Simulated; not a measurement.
We consider solid bromine, described by r²SCAN (PAW).

Numerical settings: plane-wave cutoff 560 eV, 10×10×4 k mesh (along the axes of the cell as run), Fermi–Dirac smearing 0.01 eV, scalar-relativistic PAW data made under PBE.

Response to compression and expansion:

Shape and atoms are relaxed at each volume.

```tsv
V (Å³/atom)	P (GPa)	direct gap at Γ (eV)	c (Å)	a (Å)
31.747	0.40	1.672	8.717	6.927
32.408	0.18	1.675	8.741	7.019
33.069	0.00	1.678	8.764	7.107
33.731	-0.14	1.685	8.788	7.195
34.392	-0.26	1.682	8.808	7.304
```

The gap at Γ hardly changes over these volumes. Its unevenness of a few meV, with the dip at the largest volume, may come from small forces and stresses left by the relaxations and should not be read as a trend.

Note: the cell comes from a level without a dispersion term, which matters for the spacing of layers, chains or molecules; the bulk modulus comes from volumes at which shape and atoms were relaxed.

Spin–orbit coupling is not included.
